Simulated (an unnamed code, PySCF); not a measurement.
# What different calculations give for NO2 (SMILES [O]N=O, multiplicity 2)

**Molecular properties.** Dipole moment: 0.27 D (PBE/def2-TZVPD, PySCF) [1]. Dipole moment: 0.28 D (PBE/def2-TZVPD, PySCF) [2]. Dipole moment: 0.35 D (PBE0/def2-TZVPD, PySCF) [2]. Dipole moment: 0.30 D (r2SCAN/def2-TZVPD, PySCF) [2]. Dipole moment: 0.38 D (ωB97X/def2-TZVPD, PySCF) [2]. Mean static polarisability: 19.1 bohr³ (PBE/def2-TZVPD, PySCF) [2]. Mean static polarisability: 19.3 bohr³ (PBE/def2-TZVPD, PySCF) [1]. Mean static polarisability: 18.4 bohr³ (PBE0/def2-TZVPD, PySCF) [2]. Mean static polarisability: 18.4 bohr³ (r2SCAN/def2-TZVPD, PySCF) [2]. Mean static polarisability: 18.7 bohr³ (ωB97X/def2-TZVPD, PySCF) [2]. Atomisation energy: 227.7 kcal/mol (CCSD(T)/CBS(cc-pVQZ,cc-pV5Z) + [CCSDT(Q) - CCSD(T)]/cc-pVTZ + core + X2C, the unnamed code) [3].

[1] gas phase, geometry TPSSh-D3(BJ)/def2-TZVP. [2] gas phase, geometry ωB97X-D3(BJ)/def2-TZVP. [3] electronic, to ground-state atoms. No spin-orbit coupling.

Levels differ between rows, so values are not all on one footing.
